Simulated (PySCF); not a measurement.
Isomers of C3H3NS.

All values: CAM-B3LYP/def2-SVPD (PySCF) at PBE0-D3(BJ)/def2-SVP geometries, gas phase, one conformer each. Core orbitals are frozen in the response; Δα² is half the sum of the squared differences of the principal polarisabilities.

Question: Rank by dipole moment, lowest first.
A. `CC(=S)C#N`
B. `N#C[C@@H]1CS1`
C. `c1cnsc1` (isothiazole)
D. `[N:1]#[C:2][CH2:3][CH:4]=[S:5]` with C2–C3–C4–S5 -135°
E. thiazole, `c1scnc1`
F. `[CH2:1]=[CH:2][S:3][C:4]#[N:5]` with C1–C2–S3–C4 -176°

Answer: E (1.65 D), C (2.53 D), D (2.78 D), A (3.38 D), B (3.82 D), F (4.02 D).

Question: Rank by polarisability anisotropy Δα, highest first.
A. `N#C[C@@H]1CS1`
B. thiazole (`c1cscn1`)
C. `[N:1]#[C:2][CH2:3][CH:4]=[S:5]` with C2–C3–C4–S5 -135°
D. isothiazole (`c1nscc1`)
E. `[CH2:1]=[CH:2][S:3][C:4]#[N:5]` with C1–C2–S3–C4 -176°

Answer: E (7.40 Å³), C (5.48 Å³), D (4.31 Å³), B (4.09 Å³), A (3.46 Å³).

All values together:

```json
{"SMILES": "CC(=S)C#N", "μ (D)": "3.38", "HOMO (eV)": "-8.80", "LUMO (eV)": "-2.50", "α (Å³)": "9.25", "Δα (Å³)": "5.28", "ΔSCF removal energy (eV)": "9.65"}
{"SMILES": "C=CSC#N", "μ (D)": "4.02", "HOMO (eV)": "-8.66", "LUMO (eV)": "0.19", "α (Å³)": "9.20", "Δα (Å³)": "7.40", "ΔSCF removal energy (eV)": "9.57"}
{"SMILES": "c1cnsc1", "μ (D)": "2.53", "HOMO (eV)": "-8.87", "LUMO (eV)": "0.01", "α (Å³)": "8.38", "Δα (Å³)": "4.31", "ΔSCF removal energy (eV)": "9.81"}
{"SMILES": "N#C[C@@H]1CS1", "μ (D)": "3.82", "HOMO (eV)": "-8.85", "LUMO (eV)": "-0.13", "α (Å³)": "8.49", "Δα (Å³)": "3.46", "ΔSCF removal energy (eV)": "9.83"}
{"SMILES": "c1cscn1", "μ (D)": "1.65", "HOMO (eV)": "-8.66", "LUMO (eV)": "0.18", "α (Å³)": "8.39", "Δα (Å³)": "4.09", "ΔSCF removal energy (eV)": "9.56"}
{"SMILES": "N#CCC=S", "μ (D)": "2.78", "HOMO (eV)": "-8.62", "LUMO (eV)": "-1.84", "α (Å³)": "8.97", "Δα (Å³)": "5.48", "ΔSCF removal energy (eV)": "9.62"}
```

Conformers: `[CH2:1]=[CH:2][S:3][C:4]#[N:5]` with C1–C2–S3–C4 -176°; `[N:1]#[C:2][CH2:3][CH:4]=[S:5]` with C2–C3–C4–S5 -135°.

Time and hardware: 6 timed runs behind this (TDDFT CAM-B3LYP/def2-SVPD; inputs of 8 atoms) took 19 to 64 s of wall time each (median 30 s), on one thread (processor not recorded).
